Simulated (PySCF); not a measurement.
Frontier orbitals and the lowest excitations

C4H5NO.
Geometry (GFN2-xTB, Å), atoms numbered from 1 in this order:
```xyz
11
C4H5NO angstrom
C     -1.005   -0.880    0.054
C      0.006    0.220   -0.187
C     -0.515    1.552   -0.027
N     -0.934    2.605    0.116
C      1.442    0.012    0.084
O      0.942    0.043   -1.219
H     -0.545   -1.847   -0.134
H     -1.359   -0.839    1.083
H     -1.854   -0.761   -0.615
H      2.061    0.854    0.373
H      1.766   -0.957    0.447
```

Computed, not measured: TDDFT CAM-B3LYP/def2-SVPD, vertical, gas phase, core orbitals frozen in the response in PySCF 2.14.0, density-fitted response routines.

Frontier orbitals with the atoms that hold most of them (Löwdin shares over 4%, at most four atoms; ? is withheld):

```json
{"orbital": "LUMO+2", "ε (eV)": "1.52", "atoms": "N4 25%, C3 18%, O6 12%, C5 12%"}
{"orbital": "LUMO+1", "ε (eV)": "1.14", "atoms": "C3 26%, N4 26%, O6 13%, C2 12%"}
{"orbital": "LUMO", "ε (eV)": "1.06", "atoms": "?"}
{"orbital": "HOMO", "ε (eV)": "-10.34", "atoms": "O6 49%, C5 12%, N4 12%, C3 8%"}
{"orbital": "HOMO-1", "ε (eV)": "-10.56", "atoms": "?"}
{"orbital": "HOMO-2", "ε (eV)": "-11.50", "atoms": "N4 47%, C3 37%, C1 6%, C2 5%"}
{"orbital": "HOMO-3", "ε (eV)": "-12.18", "atoms": "N4 74%, C3 17%"}
```

Give the leading atoms of the LUMO.

C1 (bonded to C and 3 H) 18%; C5 (bonded to C, O and 2 H) 17%; C3 (bonded to C and N) 13%; H11 (bonded to C) 11%. By element: carbon 48% or more, hydrogen 11% or more.

Give the leading atoms of the HOMO-1.

O6 (bonded to 2 C) 36%; C5 (bonded to C, O and 2 H) 18%; C2 (bonded to 3 C and O) 14%; N4 (bonded to C) 12%. By element: oxygen 36%, carbon 32% or more, nitrogen 12%.

How does S1 compare with the orbital gap of 11.40 eV?

S1 is at 7.36 eV (f = 0.015), 4.04 eV below the gap, made of HOMO→LUMO+1 (27%), HOMO→LUMO+2 (12%), HOMO-2→LUMO+1 (11%). Its leading pair isn't HOMO and LUMO; the energies of that pair differ by 11.48 eV. 

Give energy, strength and leading configuration of S6 and S7, and follow the Löwdin shares of the leading atoms from the occupied to the empty orbital.

- S6 (8.50 eV, f 0.012), HOMO→LUMO (73%): O6 49% → at most 12%, C5 12% → 17%, C1 at most 9% → 18%
- S7 (8.67 eV, f 0.024), HOMO-1→LUMO (77%): O6 36% → at most 12%, C5 18% → 17%, C1 at most 12% → 18%

Löwdin shares depend on the basis, the more so with diffuse functions.

The TDDFT CAM-B3LYP/def2-SVPD run behind this (11 atoms in its input) took 21 s on one thread of Intel Xeon Platinum 8375C, with a peak memory of 0.72 GiB. The host was shared with other jobs.
